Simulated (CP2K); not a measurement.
# [OF2]+ (SMILES F[O+]F): AM1

Aim: the vertical doublet–quartet gap of [OF2]+ at AM1, from 2 runs. 

The calculation is run with CP2K 2026.2.

14 further runs of the same task are left out: 11 that didn't finish, 3 set aside as unsound or not needed.

**1. The system as given**

[OF2]+ has 3 atoms, charge +1, and is taken as a doublet. SMILES: `F[O+]F`. The coordinates come from a PBE0-D4/def2-TZVP relaxation.

Bond lengths: F1–O2 1.297 Å, O2–F3 1.298 Å. Angles: F1–O2–F3 108.0°.

**2. A single-point energy at AM1**

The input, molecule.pdb:

```
HETATM    1 F    MOL A   1       0.920  -0.309   0.473  1.00  0.00           F
HETATM    2 O    MOL A   1       0.001   0.505   0.056  1.00  0.00           O
HETATM    3 F    MOL A   1      -0.921  -0.196  -0.529  1.00  0.00           F
END
```

The input, gas.inp:

```
&FORCE_EVAL
  METHOD QS
  &DFT
    CHARGE 1
    MULTIPLICITY 2
    SPIN_POLARIZED T
    &QS
      METHOD AM1
      EPS_DEFAULT 1.0E-10
      &SE
        &COULOMB
          CUTOFF [angstrom] 50
          RC_RANGE [angstrom] 0
        &END
        &EXCHANGE
          CUTOFF [angstrom] 50
          RC_RANGE [angstrom] 0
        &END
      &END
    &END
    &POISSON
      PERIODIC NONE
      POISSON_SOLVER ANALYTIC
    &END
    &SCF
      SCF_GUESS ATOMIC
      EPS_SCF 1.0E-06
      MAX_SCF 100
      ADDED_MOS 4
      &DIAGONALIZATION
        ALGORITHM STANDARD
      &END
      &MIXING
        METHOD DIRECT_P_MIXING
        ALPHA 0.4
      &END
    &END
    &PRINT
      &MOMENTS
        PERIODIC F
        REFERENCE COM
        MAX_MOMENT 1
      &END
      &MO ON
        ENERGIES T
        OCCUPATION_NUMBERS T
        NDIGITS 6
        &EACH
          QS_SCF 0
        &END
        ADD_LAST NUMERIC
      &END
      &HIRSHFELD OFF
      &END
    &END
  &END
  &SUBSYS
    &CELL
      ABC [angstrom] 11.8 10.8 11
      PERIODIC NONE
    &END
    &TOPOLOGY
      COORD_FILE_NAME molecule.pdb
      COORD_FILE_FORMAT PDB
      CONN_FILE_FORMAT OFF
      &CENTER_COORDINATES
      &END
    &END
  &END
&END

&GLOBAL
  PROJECT_NAME gas
  RUN_TYPE ENERGY
  PRINT_LEVEL MEDIUM
&END
```

Launch:

```
$ OMP_NUM_THREADS=1 cp2k.psmp gas.inp > gas.out
```

What it wrote:

```text
CP2K| version string:                                       CP2K version 2026.2
[...]
 GLOBAL| Method name                                                        CP2K
[...]
 GLOBAL| Run type                                                         ENERGY
[...]
 *** WARNING in qs_environment.F:2191 :: More ADDED_MOs requested for beta ***
 *** spin than available.                                                  ***
 *** WARNING in qs_environment.F:2210 :: More added MOs requested than     ***
 *** available. The full set of unoccupied MOs will be used. Use           ***
 *** 'ADDED_MOS -1' to always use all available MOs and to get rid of this ***
[...]
                             - Atoms:                                          3
[...]
                             - Spherical basis functions:                     12
[...]
 Number of electrons:                                                         10
[...]
     1 P_Mix/Diag. 0.40E+00    0.0     0.35894254       -43.6240467957 -4.36E+01
[...]
    18 DIIS/Diag.  0.32E-06    0.0     0.00000047       -46.7387867848 -5.02E-12
  *** SCF run converged in    18 steps ***
  Core-core repulsion energy [eV]:                           1102.33698594754446
  Core Hamiltonian energy [eV]:                             -2045.03906623570356
  Two-electron integral energy [eV]:                         -658.24997580733486
  Electronic energy [eV]:                                   -2374.16405413937082
  Total energy [eV]:                                        -1271.82706819182636
  Atomic reference energy [eV]:                              1284.90170420812819
  Heat of formation [kcal/mol]:                               301.50829312704263
[...]
 SE_DIPOLE| Moment [Debye]         -0.00530026      -0.45113709      -0.05245534
 SE_DIPOLE| Derivative [a.u.]       0.00000000       0.00000000       0.00000000
 ENERGY| Total FORCE_EVAL ( QS ) energy [hartree]            -46.738786784832811
[...]
```

Wall time 0.22 s (1 thread of Arm Neoverse V2, shared host).

**3. The quartet**

molecule.pdb is that of step 2.

The input, run.inp:

```
&GLOBAL
 PROJECT run
 RUN_TYPE ENERGY
 PRINT_LEVEL MEDIUM
&END GLOBAL

&FORCE_EVAL
 METHOD Quickstep
 &DFT
  CHARGE 1
  MULTIPLICITY 4
  SPIN_POLARIZED T
  &QS
   METHOD AM1
   EPS_DEFAULT 1.0E-10
   &SE
    &COULOMB
     CUTOFF [angstrom] 50
     RC_RANGE [angstrom] 0
    &END COULOMB
    &EXCHANGE
     CUTOFF [angstrom] 50
     RC_RANGE [angstrom] 0
    &END EXCHANGE
   &END SE
  &END QS
  &POISSON
   PERIODIC NONE
   POISSON_SOLVER ANALYTIC
  &END POISSON
  ! self-consistent field
  &SCF
   SCF_GUESS ATOMIC
   EPS_SCF 1.0E-06
   MAX_SCF 100
   ADDED_MOS 4
   &DIAGONALIZATION
    ALGORITHM STANDARD
   &END DIAGONALIZATION
   &MIXING
    METHOD DIRECT_P_MIXING
    ALPHA 0.4
   &END MIXING
  &END SCF
  &PRINT
   &MOMENTS
    PERIODIC F
    REFERENCE COM
    MAX_MOMENT 1
   &END MOMENTS
   &MO ON
    ENERGIES T
    OCCUPATION_NUMBERS T
    NDIGITS 6
    &EACH
     QS_SCF 0
    &END EACH
    ADD_LAST NUMERIC
   &END MO
   &HIRSHFELD OFF
   &END HIRSHFELD
  &END PRINT
 &END DFT
 &SUBSYS
  ! box in angstrom
  &CELL
   ABC [angstrom] 11.8 10.8 11
   PERIODIC NONE
  &END CELL
  &TOPOLOGY
   COORD_FILE_NAME molecule.pdb
   COORD_FILE_FORMAT PDB
   CONN_FILE_FORMAT OFF
   &CENTER_COORDINATES
   &END CENTER_COORDINATES
  &END TOPOLOGY
 &END SUBSYS
&END FORCE_EVAL
```

Launch:

```
$ OMP_NUM_THREADS=1 cp2k.psmp run.inp > run.out
```

What it wrote:

```text
CP2K| version string:                                       CP2K version 2026.2
[...]
 GLOBAL| Method name                                                        CP2K
[...]
 GLOBAL| Run type                                                         ENERGY
[...]
 *** WARNING in qs_environment.F:2210 :: More added MOs requested than     ***
 *** available. The full set of unoccupied MOs will be used. Use           ***
 *** 'ADDED_MOS -1' to always use all available MOs and to get rid of this ***
[...]
                             - Atoms:                                          3
[...]
                             - Spherical basis functions:                     12
[...]
 Number of electrons:                                                         11
[...]
     1 P_Mix/Diag. 0.40E+00    0.0     0.35921868       -43.6240467957 -4.36E+01
[...]
    21 DIIS/Diag.  0.56E-06    0.0     0.00000085       -46.5681934429 -2.25E-11
  *** SCF run converged in    21 steps ***
  Core-core repulsion energy [eV]:                           1102.33698594754446
  Core Hamiltonian energy [eV]:                             -2033.54797587085704
  Two-electron integral energy [eV]:                         -671.94799471602084
  Electronic energy [eV]:                                   -2369.52197322886741
  Total energy [eV]:                                        -1267.18498728132317
  Atomic reference energy [eV]:                              1284.90170420812819
  Heat of formation [kcal/mol]:                               408.55723048471384
[...]
 SE_DIPOLE| Moment [Debye]         -0.00988663      -0.02375333      -0.00805574
 SE_DIPOLE| Derivative [a.u.]       0.00000000       0.00000000       0.00000000
 ENERGY| Total FORCE_EVAL ( QS ) energy [hartree]            -46.568193442907472
[...]
```

Run time: 0.24 s. Hardware: 1 thread of Arm Neoverse V2, shared host.

**4. Summary of results**

At AM1:

```
                                        quantity           value
                           doublet: total energy    -46.73879 Eh
     doublet: HOMO energy (highest over α and β)       -23.36 eV
      doublet: LUMO energy (lowest over α and β)       -12.29 eV
                      doublet: heat of formation  301.5 kcal/mol
                           quartet: total energy    -46.56819 Eh
     quartet: HOMO energy (highest over α and β)       -19.94 eV
      quartet: LUMO energy (lowest over α and β)       -13.82 eV
                      quartet: heat of formation  408.6 kcal/mol
vertical energy of the quartet above the doublet        4.642 eV
```

In words: At this shape the quartet lies 4.64 eV (448 kJ/mol) above the doublet.
